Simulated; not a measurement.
Cost and result for the atomization energy of C$_{4}$H$_{11}$N, SMILES `CCCNC` (16 atoms, 15 bonds).

```xyz
16

C    -2.1573    0.5568   -0.4582
C    -0.8588   -0.2271   -0.3794
C     0.3550    0.6861   -0.2336
N     1.6529    0.0472   -0.1739
C     1.8677   -0.7918    0.9837
H    -2.1509    1.2472   -1.3067
H    -2.3128    1.1517    0.4464
H    -3.0208   -0.1018   -0.5730
H    -0.7368   -0.8375   -1.2824
H    -0.9029   -0.9258    0.4621
H     0.2415    1.2923    0.6742
H     0.3664    1.3947   -1.0701
H     1.8219   -0.4764   -1.0234
H     1.1776   -1.6442    1.0823
H     2.8857   -1.1870    0.9632
H     1.7716   -0.1846    1.8888
```

The species carries charge 0 and has multiplicity 1. The structure was optimised at the PBE0-D4/def2-TZVP level. It is one conformer, not always the lowest. Program: an electronic-structure code. All runs use 4 threads of an INTEL XEON PLATINUM 8581C on a shared host. Times are those of one run each, without the atoms' runs, and a repeat can differ threefold. Electronic energies, without spin–orbit coupling; frozen cores. CCSD(T)/CBS adds CCSD(T) − MP2 in def2-TZVPP to the MP2 limit, and its time is that of the two runs behind it. T1 = 0.009. B3LYP takes the VWN-RPA correlation (the form of Gaussian; ORCA's B3LYP/G).

CCSD(T)/CBS is a level of theory with its own doubt, some kJ/mol a heavy atom from the limit and from the frozen cores, so smaller differences don't rank the functionals.

| level | functions | wall time | atomization (kcal/mol) | difference from CCSD(T)/CBS | per bond |
| --- | --- | --- | --- | --- | --- |
| PBE-D4/def2-TZVPP (with forces) | 309 | 1.9 s | 1486.8 | 27.3 | 1.8 |
| PBE0-D4/def2-TZVPP | 309 | 2 s | 1468.2 | 8.7 | 0.6 |
| r2SCAN-D4/def2-TZVPP (with forces) | 309 | 2.9 s | 1459.2 | -0.3 | 0.0 |
| B3LYP-D4/def2-TZVPP (with forces) | 309 | 3.4 s | 1464.2 | 4.7 | 0.3 |
| B2PLYP/def2-TZVPP | 309 | 4.2 s | 1447.2 | -12.3 | -0.8 |
| ωB97X-V/def2-TZVPP | 309 | 4.6 s | 1463.2 | 3.7 | 0.2 |
| ωB97M-V/def2-TZVPP (with forces) | 309 | 7 s | 1464.4 | 4.9 | 0.3 |
| MP2/def2-QZVPP | 615 | 31 s | 1455.6 | -3.9 | -0.3 |
| CCSD(T)/def2-TZVPP | 309 | 5.7 min | 1426.6 | -32.9 | -2.2 |
| CCSD(T)/CBS(def2) | – | 6.2 min | 1459.5 | 0.0 | 0.0 |

The D4 term adds +10.0 kcal/mol with B3LYP and +5.3 kcal/mol with PBE0; it sums over pairs of atoms, weighted by their polarisabilities, and B3LYP, whose exchange is more repulsive, gets the larger term. From PBE to PBE0 (25 % exact exchange), in def2-TZVPP and without D4, the atomization energy moves by −17.5 kcal/mol: exact exchange takes away binding that semilocal exchange gives to molecules. In def2-TZVPP, CCSD(T) changes the Hartree–Fock value by +344.7 kcal/mol (the triples alone add +16.9 kcal/mol) and MP2 changes it by +354.3 kcal/mol; breaking electron pairs costs correlation energy, which Hartree–Fock lacks.

Hardware used for the timed runs behind this: 2 to 4 threads of Intel Xeon Platinum 8581C (where recorded). Some machines were shared with other jobs. The program was a development build.
